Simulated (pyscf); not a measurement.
`[S]=[Ge]([Cl])[Cl]` + `[H][H]` → `[SH2]` + `[Cl][Ge][Cl]` [singlet], a concerted two-bond exchange (singlet surface; Ge–S, H–H broken, H–S, H–S formed). Structures and frequencies: ωB97X-D3(BJ)/def2-SVP in PySCF. Energies in kcal/mol from the separated reactants.

Small-basis levels: PySCF, no dispersion term, spherical d functions. Cost: rough CPU time at the saddle relative to B3LYP/6-31G*+LANL2DZ, from one job on a shared machine.

```json
[
 {"level": "HF/STO-3G", "barrier": "67.6", "reaction energy": "-11.0", "cost": "0.08"},
 {"level": "HF/3-21G", "barrier": "50.3", "reaction energy": "-12.7", "cost": "0.1"},
 {"level": "SVWN5/6-31G*+LANL2DZ", "barrier": "?", "reaction energy": "-10.9", "cost": "1"},
 {"level": "BP86/6-31G*+LANL2DZ", "barrier": "?", "reaction energy": "-11.7", "cost": "2"},
 {"level": "B3LYP/STO-3G", "barrier": "66.2", "reaction energy": "+13.3", "cost": "0.8"},
 {"level": "M06-2X/6-31G*+LANL2DZ", "barrier": "44.4", "reaction energy": "-10.7", "cost": "2"},
 {"level": "B3LYP/6-311+G**+LANL2DZ", "barrier": "34.6", "reaction energy": "-19.5", "cost": "1"},
 {"level": "PBE/def2-SVP", "barrier": "31.6", "reaction energy": "-11.2", "cost": "2"},
 {"level": "B3LYP/def2-SVP", "barrier": "37.4", "reaction energy": "-14.9", "cost": "1"},
 {"level": "ωB97M-D3(BJ)/def2-TZVP", "barrier": "?", "reaction energy": "-13.6", "cost": "–"}
]
```

Task: Some entries are withheld; supply them.

Result: 
- SVWN5/6-31G*+LANL2DZ, barrier: 27.6
- BP86/6-31G*+LANL2DZ, barrier: 35.4
- ωB97M-D3(BJ)/def2-TZVP, barrier: 42.5

Against the last row the barrier runs from -14.9 (SVWN5/6-31G*+LANL2DZ) to +25.1 kcal/mol (HF/STO-3G). ωB97M-D3(BJ)/def2-TZVP has limits of its own. On the product side the descent ends in a bound adduct, 12.0 kcal/mol under the separated species and 65.6 kcal/mol under the saddle at ωB97X-D3(BJ)/def2-TZVP. At ωB97X-D3(BJ)/def2-TZVP the barrier from the zero used here is 46.4 kcal/mol. One saddle was located; it need not be the lowest between these sides. In the def2 sets elements up to Kr have no core potential.
